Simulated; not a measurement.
C3H4O can be A, `C#COC`, or B, `C=C=CO`.

Isolated molecules relaxed with PBE0-D4/def2-TZVP; ΔE leaves out vibrations. CCSD(T)/CBS adds triple-zeta CCSD(T) − MP2 to the extrapolated MP2 energy (def2 sets, frozen cores). This one scheme is used for every species. Functionals use def2-TZVPP. B3LYP here is the variant with VWN-RPA as its local correlation; programs differ in this. Each species was taken in one conformer, which may not be the lowest.

Which isomer does CCSD(T)/CBS put lower? Give the gap. (An estimate is asked.)

Computed: B, by 76.6 kJ/mol.

Give E(B) − E(A) in kJ/mol with MP2/def2-TZVPP, B3LYP, CCSD/def2-TZVPP, PBE0-D4, r2SCAN-D4, ωB97M-V, PBE-D4. (Estimate.)

The calculation gave: MP2/def2-TZVPP -65.0, B3LYP -82.0, CCSD/def2-TZVPP -72.7, PBE0-D4 -85.9, r2SCAN-D4 -88.2, ωB97M-V -77.9, PBE-D4 -91.4. None reverses the order clearly.

Largest T1 diagnostic: 0.013.

From BLYP to BHLYP (50 % exact exchange), in def2-TZVPP and without D4, E(B) − E(A) moves by +10.4 kJ/mol. At CCSD(T), def2-SVP lies +6.1 kJ/mol from the extrapolated value and def2-TZVPP +1.6 kJ/mol.

Wall-clock times of runs on species here (8 atoms): PBE0-D4/def2-TZVPP single point (2 runs), 2.2 to 3.8 s each; CCSD(T)/def2-TZVPP single point (2 runs), 46 s to 1.8 min each. They ran on 2 threads of Arm Neoverse V1 (where recorded). Some hosts were shared, and the program was a development build.
